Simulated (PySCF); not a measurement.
# C₄⁺, quartet: molecular constants

Level of theory: UPBE0/[C def2-TZVP], no relativity, density fitting, PySCF.

The structure is a saddle point with 1 imaginary mode.

```json
{
 "Point group": "D4h",
 "Bond lengths": "C–C 1.405 Å (×4), C–C 1.987 Å (×2)",
 "Bond angles": "C–C–C 45.0° (×8), C–C–C 90.0° (×4)",
 "Principal polarisabilities": "26.1, 36.7, 36.7 bohr³",
 "Highest occupied level (α)": "-15.26 eV",
 "Lowest empty level (β)": "-12.27 eV",
 "Zero-point energy (real modes)": "37.1 kJ/mol",
 "Principal quadrupole moments (Buckingham, traceless) about the centre of mass": "-0.08, 0.04, 0.04 D Å",
 "Spin squared ⟨S²⟩": "3.762",
 "Rotational constants": "0.7116, 0.7116, 0.3558 cm⁻¹",
 "Dipole moment about the centre of mass": "0.00 D"
}
```

Harmonic modes (masses in u: C 12.000):
```json
{"symmetry": "b2u", "ω (cm⁻¹)": "1378i", "IR (km/mol, summed over degenerate members)": "–"}
{"symmetry": "b1g", "ω (cm⁻¹)": "739", "IR (km/mol, summed over degenerate members)": "0.0"}
{"symmetry": "eu", "ω (cm⁻¹)": "1276", "IR (km/mol, summed over degenerate members)": "134"}
{"symmetry": "a1g", "ω (cm⁻¹)": "1427", "IR (km/mol, summed over degenerate members)": "0.0"}
{"symmetry": "b2g", "ω (cm⁻¹)": "1489", "IR (km/mol, summed over degenerate members)": "0.0"}
```

In D4h the vibrations span b2u + b1g + eu + a1g + b2g. The a1g, b1g, b2g, b2u modes carry no infrared intensity, as symmetry demands. With a centre of inversion only u modes can be infrared active and only g modes Raman active.

Charges (e):
| atom | Mulliken | Löwdin | polar tensor | spin (Mulliken) | Mayer order to C1 |
| --- | --- | --- | --- | --- | --- |
| C1 | 0.25 | 0.25 | 0.25 | 0.75 | – |
| C2,4 | 0.25 | 0.25 | 0.25 | 0.75 | 1.32 |
| C3 | 0.25 | 0.25 | 0.25 | 0.75 | 0.40 |
Other Mayer orders above 0.3: C–C 0.40, C–C 1.32 (×2).

Mulliken populations on C1: s 3.39, p 2.26, d 0.10, f 0.01.

This need not be the most stable arrangement of these atoms. At this level a doublet minimum of Cs symmetry lies 161 kJ/mol below this structure.

The final relaxation and frequency run took 20 s on 4 threads of a shared Arm Neoverse V2 host, with 124 basis functions and 7 gradients; the process peaked at 1.3 GiB. Launch command: `OMP_NUM_THREADS=4 python axn.py task.json out`.
